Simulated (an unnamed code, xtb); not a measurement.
## Isomers of C4H11P in order of energy

8 gas-phase structures of C4H11P, found in a search over its isomers (lower ones may exist). Each was relaxed with GFN2-xTB; where two conformers were screened, the lower at r2SCAN-D4/def2-SVP//GFN2-xTB is listed:

A. `CCP(C)C`, a singlet
B. `CCCCP`, a singlet
C. `CCPCC`, a singlet
D. `CC[C@H](C)P`, a singlet
E. `CCCPC`, a singlet
F. `CC(C)(C)P`, a singlet
G. `CPC(C)C`, a singlet
H. `CC(C)CP`, a singlet

Question: Estimate their order in r2SCAN-D4/def2-SVP//GFN2-xTB energy at these geometries, lowest first.

Answer: Calculated order at r2SCAN-D4/def2-SVP//GFN2-xTB: A (0.0), G (4.1), E (4.8), F (5.5), C (5.8), H (7.0), B (7.2), D (7.4) kcal/mol. Less than 1 kcal/mol parts G and E; E and F; F and C; H and B; B and D, so the order within those pairs means little.

Energies above the lowest of each column, in kcal/mol; the last columns are at r2SCAN-D4/def2-SVP geometries and were run for some of them only (a dash: not run or not comparable):

```json
{"structure": "A", "GFN2-xTB": "2.2", "HF/STO-3G": "0.0", "r2SCAN-D4/def2-SVP//GFN2-xTB": "0.0", "r2SCAN-D4/def2-SVP": "0.0", "CCSD(T)/def2-SVP + ΔMP2/def2-TZVPP": "0.0"}
{"structure": "G", "GFN2-xTB": "2.6", "HF/STO-3G": "7.7", "r2SCAN-D4/def2-SVP//GFN2-xTB": "4.1", "r2SCAN-D4/def2-SVP": "3.9", "CCSD(T)/def2-SVP + ΔMP2/def2-TZVPP": "4.7"}
{"structure": "E", "GFN2-xTB": "2.5", "HF/STO-3G": "6.1", "r2SCAN-D4/def2-SVP//GFN2-xTB": "4.8", "r2SCAN-D4/def2-SVP": "4.6", "CCSD(T)/def2-SVP + ΔMP2/def2-TZVPP": "–"}
{"structure": "F", "GFN2-xTB": "0.0", "HF/STO-3G": "13.8", "r2SCAN-D4/def2-SVP//GFN2-xTB": "5.5", "r2SCAN-D4/def2-SVP": "–", "CCSD(T)/def2-SVP + ΔMP2/def2-TZVPP": "–"}
{"structure": "C", "GFN2-xTB": "4.4", "HF/STO-3G": "7.9", "r2SCAN-D4/def2-SVP//GFN2-xTB": "5.8", "r2SCAN-D4/def2-SVP": "–", "CCSD(T)/def2-SVP + ΔMP2/def2-TZVPP": "–"}
{"structure": "H", "GFN2-xTB": "0.3", "HF/STO-3G": "12.4", "r2SCAN-D4/def2-SVP//GFN2-xTB": "7.0", "r2SCAN-D4/def2-SVP": "–", "CCSD(T)/def2-SVP + ΔMP2/def2-TZVPP": "–"}
{"structure": "B", "GFN2-xTB": "1.3", "HF/STO-3G": "11.1", "r2SCAN-D4/def2-SVP//GFN2-xTB": "7.2", "r2SCAN-D4/def2-SVP": "–", "CCSD(T)/def2-SVP + ΔMP2/def2-TZVPP": "–"}
{"structure": "D", "GFN2-xTB": "1.2", "HF/STO-3G": "13.4", "r2SCAN-D4/def2-SVP//GFN2-xTB": "7.4", "r2SCAN-D4/def2-SVP": "–", "CCSD(T)/def2-SVP + ΔMP2/def2-TZVPP": "–"}
```

CCSD(T)/def2-SVP + ΔMP2/def2-TZVPP puts A lowest of those it was run on; GFN2-xTB picks F. Flexible structures stand in one conformer each, not always the lowest. Frequencies (r2SCAN-D4/def2-SVP) were run for A, G alone. ΔMP2 is the change of the MP2 energy from the smaller to the larger basis.

Over these structures GFN2-xTB departs from r2SCAN-D4/def2-SVP//GFN2-xTB by 2.7 kcal/mol on average once a common shift is removed. The r2SCAN-D4/def2-SVP//GFN2-xTB energy: about 5.9 s on a shared host (unnamed code, xtb 6.7.1).

Hardware for the timed runs behind this: 2 threads of AMD EPYC (Zen 3). The machines were shared with other jobs.
